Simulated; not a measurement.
The input, for the program:

```yaml
crystal:
  periodic: [false, false, false]
  atoms:
    - {symbol: W, position_ang: [0.000000, 0.000000, 0.000000]}
    - {symbol: H, position_ang: [0.000000, 0.000000, 2.320000]}
basis:
  gaussian: {orbitals: def2-SVP}
correlation: {method: fic_mrcisd_q, electrons: outside_noble_gas, active_space: {window: {electrons: 7, orbitals: 7}}}
scf: {omitted_lower_state_checks: [cluster_reference]}
magnetization: {spin_polarized: true, initial_magnetization: 5}
```

```sh
$ dft run in.yaml --threads 1 --pin off --events-out ev --progress --plain --max-ram 2393MiB
```

Question: How does this run end?

Answer: Refused. The input was made wrong on purpose (active space on unrestricted orbitals), so the run isn't a sound calculation of what was asked.
```
Error: invalid value for `correlation.active_space`: it starts from restricted Hartree–Fock orbitals; set hamiltonian.xc: hf without magnetization.spin_polarized
```

Timing: the run behind this (2 atoms in its input) lasted 0.03 s of wall time on one thread of Arm Neoverse V2. The host was shared, so the time is rough. The program was a development build.
